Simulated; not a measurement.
O₂, multiplicity 3 (the spin of the measured ground state), most abundant isotopes (15.9949 and 15.9949 u). Constants from fifth-degree fits in 1/R to seven points on the lowest solution found; no spin–orbit coupling, no relativity up to Kr; ω_e x_e and α_e move by some per cent with the fit.

Correlated levels freeze the cores.

Run with an electronic-structure code.

Total energies (hartree; each atom in its lowest state at that level) and vibrational constants (cm⁻¹):

```
level               E(O2) at r_e        E(O)   ω_e  ω_e x_e
------------------  ------------  ----------  ----  -------
PBE/def2-TZVPP       -150.248895  -75.009672  1556       10
B3LYP/def2-TZVPP     -150.389760  -75.096275  1637      9.9
wB97M-V/def2-TZVPP   -150.350643  -75.077171  1704      9.1
CCSD(T)/def2-QZVPP   -150.174646  -74.994067  1597       11
```

**Question.** Work out D_e and D₀ in eV.

**Answer.** 
D_e = E(O) + E(O) − E(molecule), times 27.2114 eV; D₀ = D_e − (ω_e/2 − ω_e x_e/4)/8065.54.
- PBE/def2-TZVPP: D_e = 6.246, zero point 0.096, D₀ = 6.150 eV, 1.03 eV from the measured value
- B3LYP/def2-TZVPP: D_e = 5.366, zero point 0.101, D₀ = 5.265 eV, 0.15 eV from the measured value
- wB97M-V/def2-TZVPP: D_e = 5.342, zero point 0.105, D₀ = 5.236 eV, 0.12 eV from the measured value
- CCSD(T)/def2-QZVPP: D_e = 5.075, zero point 0.099, D₀ = 4.977 eV, -0.14 eV from the measured value
Measured D₀ = 5.116 eV [from 0 K enthalpies of formation in NIST CCCBDB]; it holds the spin–orbit terms that these runs lack.
